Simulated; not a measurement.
# Molecular dynamics of CH₅AlO

The input (input.yaml):

```yaml
crystal:
  periodic: [false, false, false]
  atoms:
    - { symbol: Al, position_ang: [-0.067557, -0.00714, -0.027141] }
    - { symbol: C, position_ang: [0.03808, -0.019729, 1.926988] }
    - { symbol: H, position_ang: [-0.788969, -0.613845, 2.356004] }
    - { symbol: H, position_ang: [0.983784, -0.425611, 2.322655] }
    - { symbol: H, position_ang: [-0.079309, 1.004305, 2.326119] }
    - { symbol: O, position_ang: [1.213221, -0.519561, -1.036413] }
    - { symbol: H, position_ang: [2.074809, -0.851597, -0.769239] }
    - { symbol: H, position_ang: [-1.342159, 0.481278, -0.822373] }
basis:
  gaussian: { orbitals: def2-SVP }
hamiltonian:
  xc: b3lyp
  dispersion: d4
md:
  timestep: 1.0
  n_steps: 250
  ensemble: nvt_langevin
  temperature: 1000.0
  initial_velocities: maxwell_boltzmann
  seed: 653655
  friction: 0.005
```

Launched with:

```bash
$ dft run input.yaml --threads 1 --pin off --max-ram 2048MiB --backend cpu --events-out ev --progress --plain --runs-dir out
```

It starts from a relaxed structure.

Output, in part (step lines, the closing report, with atoms numbered from 0):

```
md step     0: t =     0.00 fs  T =   875.0 K  F+E_penalty+E_count = -9760.27593723 eV  E_kin = 0.904820 eV  (23 SCF iters)
[... lines left out ...]
Total energy: -9759.48976787 eV, -358.6546337496 hartree
Atom 0 at     1.632891    -0.377830     0.256689 Å, force    -1.364695     1.573550     0.999458 eV/Å
Atom 1 at     1.174890    -0.481562     2.257600 Å, force     1.227166     0.529856    -0.619678 eV/Å
Atom 2 at     0.927075    -1.529277     2.104960 Å, force    -0.548423    -0.832021     0.972219 eV/Å
Atom 3 at     1.876625    -0.334579     3.141380 Å, force    -0.125425    -0.476655    -1.322669 eV/Å
Atom 4 at     0.305270     0.099698     2.566871 Å, force    -0.645586    -0.058696    -0.409282 eV/Å
Atom 5 at     0.302694    -0.142696    -0.838797 Å, force     0.150402    -0.598057    -2.981811 eV/Å
Atom 6 at     0.322612    -0.169679    -1.894108 Å, force     0.103604     0.082510     3.720644 eV/Å
Atom 7 at     2.953840     0.000486    -0.379358 Å, force     1.202958    -0.220488    -0.358881 eV/Å
Dipole moment:     0.088890    -0.260933    -0.172142 e Å
```

The steps, from the saved trajectory:

```json
{"time (fs)": "0", "T (K)": "875", "potential energy less start (eV)": "0.000"}
{"time (fs)": "8", "T (K)": "616", "potential energy less start (eV)": "0.449"}
{"time (fs)": "16", "T (K)": "478", "potential energy less start (eV)": "0.638"}
{"time (fs)": "24", "T (K)": "800", "potential energy less start (eV)": "0.539"}
{"time (fs)": "32", "T (K)": "912", "potential energy less start (eV)": "0.532"}
{"time (fs)": "40", "T (K)": "924", "potential energy less start (eV)": "0.621"}
{"time (fs)": "48", "T (K)": "1399", "potential energy less start (eV)": "0.312"}
{"time (fs)": "56", "T (K)": "1113", "potential energy less start (eV)": "0.520"}
{"time (fs)": "64", "T (K)": "897", "potential energy less start (eV)": "0.744"}
{"time (fs)": "72", "T (K)": "896", "potential energy less start (eV)": "0.829"}
{"time (fs)": "80", "T (K)": "922", "potential energy less start (eV)": "0.791"}
{"time (fs)": "88", "T (K)": "1080", "potential energy less start (eV)": "0.708"}
{"time (fs)": "96", "T (K)": "974", "potential energy less start (eV)": "0.619"}
{"time (fs)": "104", "T (K)": "1082", "potential energy less start (eV)": "0.439"}
{"time (fs)": "112", "T (K)": "943", "potential energy less start (eV)": "0.559"}
{"time (fs)": "120", "T (K)": "825", "potential energy less start (eV)": "0.608"}
{"time (fs)": "128", "T (K)": "818", "potential energy less start (eV)": "0.731"}
{"time (fs)": "136", "T (K)": "889", "potential energy less start (eV)": "0.605"}
{"time (fs)": "144", "T (K)": "609", "potential energy less start (eV)": "1.030"}
{"time (fs)": "152", "T (K)": "1092", "potential energy less start (eV)": "0.452"}
{"time (fs)": "160", "T (K)": "993", "potential energy less start (eV)": "0.353"}
{"time (fs)": "168", "T (K)": "714", "potential energy less start (eV)": "0.682"}
{"time (fs)": "176", "T (K)": "707", "potential energy less start (eV)": "0.690"}
{"time (fs)": "184", "T (K)": "1180", "potential energy less start (eV)": "0.481"}
{"time (fs)": "192", "T (K)": "725", "potential energy less start (eV)": "0.787"}
{"time (fs)": "200", "T (K)": "631", "potential energy less start (eV)": "0.928"}
{"time (fs)": "208", "T (K)": "1184", "potential energy less start (eV)": "0.471"}
{"time (fs)": "216", "T (K)": "1131", "potential energy less start (eV)": "0.465"}
{"time (fs)": "224", "T (K)": "732", "potential energy less start (eV)": "0.936"}
{"time (fs)": "232", "T (K)": "1327", "potential energy less start (eV)": "0.434"}
{"time (fs)": "240", "T (K)": "1201", "potential energy less start (eV)": "0.530"}
{"time (fs)": "248", "T (K)": "975", "potential energy less start (eV)": "0.765"}
```

All steps were run. A run of 0.25 ps of so small a system gives no equilibrium averages.

The same pairs are bonded in the first frame and the last. Pairs count as bonded within 1.25 times the sum of covalent radii (0.12 Å more for H–H).

Last frame:

```xyz
8
Properties=species:S:1:pos:R:3
Al 1.633 -0.378 0.257
C 1.175 -0.482 2.258
H 0.927 -1.529 2.105
H 1.877 -0.335 3.141
H 0.305 0.100 2.567
O 0.303 -0.143 -0.839
H 0.323 -0.170 -1.894
H 2.954 0.001 -0.379
```

Run time: 6.7 min on 1 thread of Arm Neoverse V2 (shared host), peak memory 0.12 GiB.
